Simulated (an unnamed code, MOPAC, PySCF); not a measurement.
Dimer: C2H2 (SMILES C#C) (first 4 atoms) with C2H2 (SMILES C#C); geometry from B3LYP-D3(BJ)/def2-TZVP.
(charge 0, multiplicity 1):
| atom | x (Å) | y (Å) | z (Å) |
|---|---|---|---|
| C | 0.7375 | -0.1307 | -0.6673 |
| C | -0.4347 | 0.0978 | -0.7500 |
| H | 1.7786 | -0.3337 | -0.5954 |
| H | -1.4755 | 0.3007 | -0.8253 |
| C | -0.1094 | 0.0111 | 3.0131 |
| C | -0.1944 | 0.0196 | 4.2076 |
| H | -0.0340 | 0.0034 | 1.9506 |
| H | -0.2697 | 0.0269 | 5.2674 |

Monomers are frozen at their geometry in the pair; levels with a basis set take the counterpoise correction.

The state reached by PM7 isn't checked; PM7 holds dispersion and hydrogen-bond terms.

Programs: unnamed code (Gaussian basis) for Hartree–Fock, density functionals and correlated methods; MOPAC for PM7 (differences of heats of formation); PySCF for the dispersion terms. Each number belongs to the level named beside it.

### Question
One of these levels gives -3.4 kJ/mol for the interaction energy. Which one is it?
(A) SVWN5/def2-TZVPPD
(B) PM7
(C) HF/aug-cc-pVDZ
(D) B3LYP-D4/def2-TZVPPD

### Answer
B, PM7. The others give -1.6 (HF/aug-cc-pVDZ), -9.9 (SVWN5/def2-TZVPPD), -6.4 (B3LYP-D4/def2-TZVPPD)

The unnamed code is a first-principles code.
